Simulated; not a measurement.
C₃H₄, SMILES C#CC: the interaction energy of a dimer with the counterpoise correction, run with an electronic-structure code through its Python package.

Script `run_dimer.py`:
```python
"""Binding of a C3H4 dimer at a trial geometry."""

import dft as az

FIRST = [
    ("C", (-1.332, -0.6984, -0.7762)),
    ("C", (-0.4254, -0.1946, -0.2329)),
    ("C", (0.714, 0.3726, 0.4318)),
    ("H", (-2.1573, -1.0527, -1.2852)),
    ("H", (1.2566, 1.0917, -0.212)),
    ("H", (0.4537, 0.8936, 1.3687)),
    ("H", (1.4907, -0.4125, 0.7056)),
]
SECOND = [
    ("C", (-2.9433, 2.9274, -3.7317)),
    ("C", (-3.1943, 1.785, -3.6786)),
    ("C", (-3.5577, 0.3978, -3.6055)),
    ("H", (-2.6412, 3.9098, -3.8286)),
    ("H", (-3.4574, -0.1112, -4.5837)),
    ("H", (-2.9595, -0.1684, -2.8716)),
    ("H", (-4.6476, 0.2505, -3.314)),
]

def energy(atoms, ghosts=()):
    molecule = az.Crystal.molecule()
    for symbol, xyz in atoms:
        molecule = molecule.atom(symbol, xyz)
    calc = (
        molecule.calculation()
        .basis(gaussian="cc-pVDZ")
        .functional("PBE0")
    )
    deck = calc.input()
    if ghosts:
        deck = deck.set(az.key.basis.gaussian.ghost_atoms, [{"symbol": s, "position_ang": list(xyz)} for s, xyz in ghosts])
    return az.Session.from_dict(deck).plan().execute().report["free_energy_ev"]

# ghost atoms carry the functions of the partner
both = energy(FIRST + SECOND)
alone = energy(FIRST) + energy(SECOND)
ghosted = energy(FIRST, SECOND) + energy(SECOND, FIRST)
print(f"dimer {both:.6f} eV")
print(f"interaction, uncorrected   {96.485332 * (both - alone):8.3f} kJ/mol")
print(f"interaction, counterpoise  {96.485332 * (both - ghosted):8.3f} kJ/mol")
print(f"basis-set superposition    {96.485332 * (alone - ghosted):8.3f} kJ/mol")
```

How large is the interaction at this pose, and how much of it is basis-set superposition?

Uncorrected it is 4.044 kJ/mol, with the counterpoise correction 5.028 kJ/mol; the difference, 0.984 kJ/mol, is the superposition error. In this basis both values are repulsive.

What the script printed:

```console
$ python run_dimer.py
dimer -6340.352187 eV
interaction, uncorrected      4.044 kJ/mol
interaction, counterpoise     5.028 kJ/mol
basis-set superposition       0.985 kJ/mol
```

What to keep in mind:
- Total energies depend on the basis set; only differences at equal settings carry meaning.
- The dimer is a generated trial pose of unrelaxed monomers, not a minimum, so the figure is no binding energy, and the basis set is small.
- This level lacks the dispersion part of the attraction (electrostatics and induction are there), which can decide the sign where the interaction is weak.
- Run time: 10 s on 1 thread of Arm Neoverse V1, on a shared host, peak memory 0.29 GiB.
